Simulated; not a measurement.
Rock-salt TiN, treated with LDA (plane waves, PAW).

Settings: plane-wave cutoff 520 eV, 16×16×16 k mesh, Fermi–Dirac smearing 0.1 eV, perturbation theory, no spin polarisation, scalar-relativistic PAW data made under PBE.

The cell has the measured lattice parameters. Conventional cell: a = 4.2350 Å, b = 4.2350 Å, c = 4.2350 Å, α = 90.00°, β = 90.00°, γ = 90.00°.

```cif
data_NTi
_chemical_formula_sum 'Ti1 N1'
_space_group_name_H-M_alt 'P 1'
_space_group_IT_number 1
_cell_length_a 2.99460
_cell_length_b 2.99460
_cell_length_c 2.99460
_cell_angle_alpha 60.000
_cell_angle_beta 60.000
_cell_angle_gamma 60.000
loop_
_space_group_symop_operation_xyz
  'x, y, z'
loop_
_atom_site_label
_atom_site_type_symbol
_atom_site_fract_x
_atom_site_fract_y
_atom_site_fract_z
_atom_site_occupancy
Ti1 Ti 0.00000 0.00000 0.00000 1
N1 N 0.50000 0.50000 0.50000 1
```

Harmonic phonon frequencies (cm⁻¹; i marks an imaginary mode):

```tsv
q point	frequencies
Γ	0 0 0 500 500 500
X	259 259 296 511 511 537
U	230 272 289 517 532 541
```

No imaginary mode appears at these points.

Note: the cell isn't this level's own, so it is under some stress, which shifts stiffness and frequencies.

The program is a quantum-chemistry and plane-wave code.
